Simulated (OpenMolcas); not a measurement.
# CHClF2 (difluorochloromethane): a chain of runs

Aim: the energy (HF/ANO-RCC-MB), then a single-point energy (CASSCF(8,8)/ANO-RCC-VDZP), then the energy (CASPT2(8,8)/ANO-RCC-VDZP) of CHClF2 (difluorochloromethane). 

Program for the calculation: OpenMolcas 26.06.

### Step 1. The structure to begin with

The species is CHClF2 (5 atoms), meant as a singlet with charge 0. As SMILES, `FC(F)Cl`. The coordinates come from a PBE0-D4/def2-TZVP relaxation.

Bond lengths: F1–C2 1.334 Å, C2–F3 1.334 Å, C2–Cl4 1.763 Å, C2–H5 1.090 Å. Angles: F1–C2–F3 108.3°, F1–C2–Cl4 109.7°, F3–C2–Cl4 109.7°, F1–C2–H5 110.0°, F3–C2–H5 110.0°, Cl4–C2–H5 109.0°.

### Step 2. The energy at HF/ANO-RCC-MB (DKH2) (run 1)

input.xyz

```xyz
5

F      0.038900    -0.568100     1.222300
C      0.109400     0.023600     0.028300
F      0.844200    -0.745900    -0.776900
Cl    -1.511000     0.208900    -0.640800
H      0.568600     1.007800     0.125800
```

step1.inp

```
>>> EXPORT MOLCAS_PRINT=2

&GATEWAY
  Coord=input.xyz
  Basis=ANO-RCC-MB
  Group=NoSym

&SEWARD

&SCF
  PrOrbitals=0
```

Launch:

```console
$ export MOLCAS_MEM=1860
$ pymolcas step1.inp > step1.log
```

Output (excerpt; [...] marks lines left out):

```text
--- Start Module: gateway ---
[...]
--- Stop Module: gateway /rc=_RC_ALL_IS_WELL_ ---
--- Start Module: seward ---
[...]
      Basis functions           25
--- Stop Module: seward /rc=_RC_ALL_IS_WELL_ ---
[...]
--- Start Module: scf ---
[...]
       Convergence after   9 Iterations
[...]
::    Total SCF energy                               -698.2471499658
[...]
      Total spin, S                                     0.0000000000
[...]
      Total electronic charge=   42.000000
      Total            charge=   -0.000000
[...]
      Dipole Moment (debye):
      Origin of the operator (angstrom)=   -0.3975   -0.1903   -0.1568
                   X=  5.5476E-01               Y=  1.8156E+00               Z=  6.1623E-02           Total=  1.8995E+00
      Quadrupole Moment (debye*angstrom):
[...]
--- Stop Module: scf /rc=_RC_ALL_IS_WELL_ ---
[...]
```

Run time: 2.1 s. Hardware: 1 thread of Arm Neoverse V2, shared host; peak memory 0.38 GiB.

### Step 3. A single-point energy at CASSCF(8,8)/ANO-RCC-VDZP (DKH2) (run 2)

input.xyz is that of step 2.

step2.input

```
&gateway
 coord=input.xyz
 basis=ANO-RCC-MB
 group=NoSym

&seward

&rasscf
 fileorb=$CurrDir/step1.ScfOrb
 spin=1
 nactel=8 0 0
 inactive=17
 ras2=8
 orblisting=Nothing
>>> COPY $Project.RunFile RUNFIL1
>>> COPY $Project.RasOrb INPORB

&gateway
 coord=input.xyz
 basis=ANO-RCC-VDZP
 group=NoSym

&seward
>>> COPY $Project.RunFile RUNFIL2

&expbas

&rasscf
 fileorb=$Project.ExpOrb
 spin=1
 nactel=8 0 0
 inactive=17
 ras2=8
 orblisting=Nothing
 orbappear=Compact
```

Launch:

```console
$ export MOLCAS_MEM=1860
$ pymolcas step2.input > step2.log
```

Output (excerpt; [...] marks lines left out):

```text
--- Start Module: gateway ---
[...]
--- Stop Module: gateway /rc=_RC_ALL_IS_WELL_ ---
[...]
      Basis functions           25
[...]
      Number of active orbitals                  8
[...]
      Spin quantum number                      0.0
[...]
      Active orbitals                            8
[...]
      Number of CSFs                          1764
[...]
      Number of root(s) required                 1
[...]
      Convergence after 15 iterations
[...]
      printout of CI-coefficients larger than  0.05 for root  1
      energy=    -698.329730
      conf/sym  11111111     Coeff  Weight
             1  22220000   0.97400 0.94868
            57  u22d0002  -0.05046 0.00255
            60  22020200  -0.06206 0.00385
            82  u2d20ud0  -0.07160 0.00513
            88  20222000  -0.10826 0.01172
           117  02220002  -0.05858 0.00343
      Natural orbitals and occupation numbers for root  1
      sym 1:   1.973880   1.964511   1.973245   1.983604   0.035411   0.023888   0.025341   0.020119
      ************************************************************************************************************************
      *                                                    Final results                                                     *
[...]
::    RASSCF root number  1 Total energy:   -698.32972963
[...]
      Basis functions           65
[...]
--- Start Module: expbas ---
[...]
--- Stop Module: expbas /rc=_RC_ALL_IS_WELL_ ---
--- Start Module: rasscf ---
[...]
      Convergence after 13 iterations
[...]
      Natural orbitals and occupation numbers for root  1
      sym 1:   1.975957   1.972389   1.975726   1.982245   0.030156   0.021165   0.022649   0.019712
      ************************************************************************************************************************
      *                                                    Final results                                                     *
[...]
::    RASSCF root number  1 Total energy:   -698.62161105
[...]
      Total electronic charge=   42.000000
      Total            charge=   -0.000000
[...]
      Dipole Moment (debye):
      Origin of the operator (angstrom)=   -0.3975   -0.1903   -0.1568
                   X=  3.7613E-01               Y=  1.5689E+00               Z=  1.1451E-02           Total=  1.6134E+00
      Quadrupole Moment (debye*angstrom):
[...]
--- Stop Module: rasscf /rc=_RC_ALL_IS_WELL_ ---
[...]
```

It took 11 s on 1 thread of Arm Neoverse V2, shared host; peak memory 0.42 GiB.

### Step 4. A single-point energy at CASPT2(8,8)/ANO-RCC-VDZP (DKH2, ipea shift 0.25 Eh, pt2 variant SS) (run 3)

input.xyz is that of step 3.

step3.inp

```
* CHClF2 CASPT2
>>> EXPORT MOLCAS_PRINT=2
&GATEWAY
Coord=input.xyz
Basis=ANO-RCC-VDZP
Group=NoSym
&SEWARD
&RASSCF
FileOrb=$CurrDir/step2.RasOrb
Spin=1
Nactel=8 0 0
Inactive=17
Ras2=8
OrbListing=Nothing
OrbAppear=Compact
&CASPT2
Imaginary=0.2
```

Launch:

```console
$ export MOLCAS_MEM=1860
$ pymolcas step3.inp > step3.log
```

Output (excerpt; [...] marks lines left out):

```text
--- Start Module: gateway ---
[...]
--- Stop Module: gateway /rc=_RC_ALL_IS_WELL_ ---
[...]
      Basis functions           65
[...]
--- Start Module: rasscf ---
[...]
      Number of active orbitals                  8
[...]
      Spin quantum number                      0.0
[...]
      Active orbitals                            8
[...]
      Number of CSFs                          1764
[...]
      Number of root(s) required                 1
[...]
      Convergence after  5 iterations
[...]
      printout of CI-coefficients larger than  0.05 for root  1
      energy=    -698.621611
      conf/sym  11111111     Coeff  Weight
             1  22220000  -0.97676 0.95407
            57  u22d0002   0.05243 0.00275
            60  22020200   0.05599 0.00313
            79  u2d2ud00  -0.05450 0.00297
            82  u2d20ud0   0.05641 0.00318
            88  20222000   0.07168 0.00514
[...]
      Natural orbitals and occupation numbers for root  1
      sym 1:   1.975958   1.972388   1.975726   1.982246   0.030157   0.021164   0.022650   0.019711
      ************************************************************************************************************************
      *                                                    Final results                                                     *
[...]
::    RASSCF root number  1 Total energy:   -698.62161105
[...]
      Total electronic charge=   42.000000
      Total            charge=   -0.000000
[...]
      Dipole Moment (debye):
      Origin of the operator (angstrom)=   -0.3975   -0.1903   -0.1568
                   X=  3.7614E-01               Y=  1.5689E+00               Z=  1.1459E-02           Total=  1.6134E+00
      Quadrupole Moment (debye*angstrom):
[...]
--- Stop Module: rasscf /rc=_RC_ALL_IS_WELL_ ---
[...]
--- Start Module: caspt2 ---
[...]
      E2 (Variational):          -0.5628489812
      Total energy:            -699.1844600267
[...]
      Reference weight:           0.86277
[...]
::    CASPT2 Root  1     Total energy:   -699.18446003
[...]
--- Stop Module: caspt2 /rc=_RC_ALL_IS_WELL_ ---
[...]
```

Run time: 8.7 s. Hardware: 1 thread of Arm Neoverse V2, shared host; peak memory 0.42 GiB.

### Step 5. Results

| quantity | value |
| --- | --- |
| run 1, HF/ANO-RCC-MB: total energy | -698.24715 Eh |
| run 1, HF/ANO-RCC-MB: dipole moment | 1.90 D |
| run 1, HF/ANO-RCC-MB: HOMO energy | -14.10 eV |
| run 1, HF/ANO-RCC-MB: LUMO energy | 4.52 eV |
| run 1, HF/ANO-RCC-MB: HOMO–LUMO gap | 18.62 eV |
| run 2, CASSCF(8,8)/ANO-RCC-VDZP: total energy | -698.62161 Eh |
| run 2, CASSCF(8,8)/ANO-RCC-VDZP: dipole moment (CASSCF density) | 1.61 D |
| run 3, CASPT2(8,8)/ANO-RCC-VDZP: total energy | -699.18446 Eh |
| run 3, CASPT2(8,8)/ANO-RCC-VDZP: dipole moment (CASSCF density) | 1.61 D |

In words: Mulliken charges (run 3, CASPT2(8,8)/ANO-RCC-VDZP) of the CASSCF density run from -0.26 on F1 to +0.72 on C2.
